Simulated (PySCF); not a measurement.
## Cost against result

Saddle point of C2H3Cl2F, closed shell (C₂H₃Cl₂F (FC(Cl)CCl) → C₂H₂Cl₂ (ClC=CCl) + HF; bonds formed: F1–H8; bonds broken: F1–C2, C5–H8), PBE0-D4/def2-TZVP structure:

F1  (1.065, -1.244, -0.746)
C2  (0.337, 0.511, -0.370)
Cl3  (-0.322, 1.013, -1.828)
H4  (1.342, 0.861, -0.178)
C5  (-0.422, -0.050, 0.680)
Cl6  (-2.147, -0.170, 0.554)
H7  (-0.071, 0.164, 1.683)
H8  (0.217, -1.085, 0.205)
(Å)

Barriers are electronic and count from the start structure reached by relaxing down the imaginary mode.

PySCF 2.14 with density fitting (its default auxiliary sets; JK sets also for MP2 and CCSD(T)); basis: as named in each row; cores frozen in the correlated methods. B3LYP uses VWN-RPA correlation. Extrapolation: Hartree–Fock as exp(−7.88 √X), correlation as X^−2.97.

Times are rough, for one single point on 4 threads of a shared host (Arm Neoverse V2).

The estimate by CCSD(T) at an estimated basis limit (MP2 extrapolated from triple and quadruple zeta, plus CCSD(T) − MP2 in triple zeta) is 67.81 kcal/mol.

```csv
method,basis,time (s),barrier (kcal/mol),method less estimate
HF,STO-3G,under 1,153.06,85.25
B3LYP-D4,6-31G,3,64.97,-2.84
PBE0-D4,def2-SVP,5,68.29,0.48
PBE-D4,def2-SVP,5,59.29,-8.51
MP2,def2-QZVPP,8,67.10,-0.70
SPW92,def2-TZVPP,11,54.39,-13.42
PBE0-D4,def2-TZVPP,14,64.91,-2.89
B3LYP-D4,def2-TZVPP,14,63.01,-4.80
BHLYP-D4,def2-TZVPP,14,72.68,4.87
PBE-D4,def2-TZVPP,16,55.67,-12.14
r2SCAN-D4,def2-TZVPP,35,61.32,-6.49
CCSD(T),def2-SVP,42,73.76,5.95
wB97M-V,def2-TZVPP,160,66.36,-1.44
CCSD(T),def2-TZVPP,850,69.03,1.22
```

All methods are single points on the PBE0-D4 structures.

The T1 diagnostic stays at or below 0.019.
